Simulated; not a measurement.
The input, for the program:

```yaml
crystal:
  periodic: [false, false, false]
  atoms:
    - {symbol: N, position_ang: [0.000000, -0.402222, 1.503030]}
    - {symbol: O, position_ang: [0.000000, 0.563274, 0.584427]}
    - {symbol: S, position_ang: [0.000000, -0.105356, -0.948167]}
basis:
  gaussian: {orbitals: cc-pVDZ}
total_charge: 1
magnetization: {spin_polarized: false, initial_magnetization: 4}
correlation: {method: bccd_t, electrons: outside_noble_gas}
```

```sh
$ dft run in.yaml --threads 1 --pin off --events-out ev --progress --plain --max-ram 2393MiB
```

Log:

```
461 factors; integrals over basis functions are off by at most 1.3e-3 eV
mean field evaluation 1: about -14319.0937 eV, gradient 3.3e1 eV
mean field evaluation 2: about -14319.2188 eV, gradient 3.3e1 eV
mean field evaluation 4: about -14322.3341 eV, gradient 7.2e0 eV
mean field evaluation 8: about -14322.5443 eV, gradient 1.2e0 eV
mean field evaluation 16: about -14322.5548 eV, gradient 1.5e-6 eV
mean field evaluation 32: about -14316.9617 eV, gradient 5.6e0 eV
mean field evaluation 64: about -14318.9240 eV, gradient 4.4e-4 eV
mean field -14322.55480941 eV, -526.3441810695 hartree, gradient 1.5e-6 eV, S^2 6.000000; 0 other end points of the search recorded, 0 dependent functions left out
7 core orbitals not correlated: weight in the atoms' cores, before any rotation towards them, 1.000 or more for the frozen orbitals, at most 0.000 for the correlated occupied ones
reference -14322.55480941 eV, -526.3441810695 hartree; 10, 6 occupied and 29, 33 virtual orbitals, 461 factors
second order -10.29940392 eV of doubles, -0.26255836 eV of singles
cycle   1  -10.90358713 eV  change   -3.4e-1 eV  update   1.1e-1
cycle   2  -11.28442069 eV  change   -3.8e-1 eV  update   3.8e-2
cycle   3  -11.39829019 eV  change   -1.1e-1 eV  update   3.1e-2
cycle   4  -11.38903913 eV  change    9.3e-3 eV  update   1.4e-2
cycle   5  -11.36826483 eV  change    2.1e-2 eV  update   7.7e-3
cycle   6  -11.36634523 eV  change    1.9e-3 eV  update   2.8e-3
cycle   7  -11.36580510 eV  change    5.4e-4 eV  update   1.3e-3
cycle   8  -11.36635700 eV  change   -5.5e-4 eV  update   7.3e-4
cycle   9  -11.36680479 eV  change   -4.5e-4 eV  update   3.9e-4
cycle  10  -11.36674976 eV  change    5.5e-5 eV  update   2.0e-4
cycle  11  -11.36691775 eV  change   -1.7e-4 eV  update   1.1e-4
cycle  12  -11.36692589 eV  change   -8.1e-6 eV  update   4.3e-5
cycle  13  -11.36693580 eV  change   -9.9e-6 eV  update   2.3e-5
cycle  14  -11.36694134 eV  change   -5.5e-6 eV  update   9.2e-6
perturbative correction -0.41844745 eV, -0.0153776603 hartree
Total energy: -14334.34019820 eV, -526.7772861191 hartree
```

For the same geometry and basis UCCSDT(Q) lies 77.0 meV lower.

Ran on 1 thread of AMD EPYC 7B13, shared host: 2.4 s wall, 0.17 GiB peak host memory.
